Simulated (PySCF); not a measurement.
**Gas-phase XPS of `CCC[N+](=O)[O-]`, computed**

Compound: C3H7NO2.
Z-matrix (Å and degrees, GFN2-xTB geometry), rows numbered from 1:
```
C 
C   1  1.5232
C   2  1.5333  1  112.05
N   3  1.4716  2  108.63  1    70.83
O   4  1.2072  3  116.99  2    82.35
O   4  1.2070  3  117.58  2   -95.89
H   1  1.0866  2  110.12  3  -176.37
H   1  1.0876  2  110.56  3    63.86
H   1  1.0873  2  111.19  3   -56.38
H   2  1.0910  1  109.67  3  -120.16
H   2  1.0922  1  110.30  3   121.21
H   3  1.0909  2  110.63  1   -47.93
H   3  1.0912  2  110.22  1  -171.39
```

Computed, not measured: PySCF 2.14.0, delta-SCF UKS SCAN, pcX-2 on the ionised atom, pcseg-1 elsewhere, spin-free X2C. Vertical ΔSCF values, vacuum level as zero.

**Question.** List the computed XPS lines with their assignment.

**Answer.** 
| atom(s) | bonded to | level | binding energy (eV) | above the level's lowest (eV) | count |
| --- | --- | --- | --- | --- | --- |
| O5/O6 | N | O 1s | 538.87 | 0.00 | 2 |
| N4 | 2 O and C | N 1s | 411.88 | 0.00 | 1 |
| C3 | N, C and 2 H | C 1s | 292.46 | +1.47 | 1 |
| C2 | 2 C and 2 H | C 1s | 291.50 | +0.51 | 1 |
| C1 | C and 3 H | C 1s | 290.99 | 0.00 | 1 |

Lowest listed C 1s: C1, bonded to C and 3 H. Highest, 1.47 eV above it: C3, bonded to N, C and 2 H.

**Question.** Express the binding energy of O 1s of O5/O6 in atomic units and per mole.

**Answer.** 538.87 eV = 19.8031 Eh = 51993 kJ/mol.

Topologically equivalent atoms share the value of their first member; where this conformer doesn't relate them by symmetry, their own values could differ. One conformer (not necessarily the lowest) at the GFN2-xTB geometry, without solvent, vibrations or thermal averaging.

Cost: the PySCF run behind this (13 atoms in its input) took 67 s of wall time on one thread (processor not recorded).
